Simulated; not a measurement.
The first iterations of a band of C₂H₅N (8 atoms, charge 0, multiplicity 1).

The calculation used an electronic-structure code, RKS PBE-D4/def2-TZVP.

| Item | Value |
| --- | --- |
| movable images | 5 |
| climbing image | yes |
| spring | 5.0 eV/Å² |
| optimiser | quadratic models (default) |
| start path | through a guess of the saddle point |
| force threshold | 0.05 eV/Å |
| iteration limit | 60 |
| end points | relaxed |

Image 0:

```xyz
8
Properties=species:S:1:pos:R:3
C -0.718 0.757 -0.790
N 0.451 0.316 -0.563
C 0.629 -0.571 0.568
H -1.599 0.499 -0.169
H -0.881 1.430 -1.641
H -0.304 -0.774 1.131
H 1.049 -1.524 0.213
H 1.374 -0.134 1.251
```

Image 6:

```xyz
8
Properties=species:S:1:pos:R:3
C -1.314 0.835 -0.711
N -0.072 0.450 -0.578
C 0.552 -0.441 0.419
H -1.879 0.342 0.122
H 0.600 0.808 -1.265
H -0.228 -0.775 1.114
H 1.004 -1.314 -0.076
H 1.336 0.095 0.975
```

| iteration | highest image above the first end (eV) | largest band force component (eV/Å) |
| --- | --- | --- |
| 1 | 3.586 | 4.128 |
| 2 | 3.105 | 2.020 |
| 3 | 3.167 | 2.058 |
| 4 | 3.155 | 1.101 |
| 5 | 3.237 | 0.646 |

Problem. Does the band converge within its limit, and where does its top end?

Solution. The run converged. It ended after 15 iterations with the highest image 3.352 eV above the first end. Neighbouring images differ by up to 1.5 eV, so the band resolves the path poorly. A vibrational analysis at the climbing image gives one clearly imaginary mode, 1875i cm⁻¹: a first-order saddle point. The orbitals stay closed-shell, which can raise the energy where a bond breaks towards radicals; this wasn't checked here.

Time of the run: 63 s on 2 threads of AMD EPYC 7R13 Processor (Zen 3), on a shared host, peak memory 0.19 GiB.
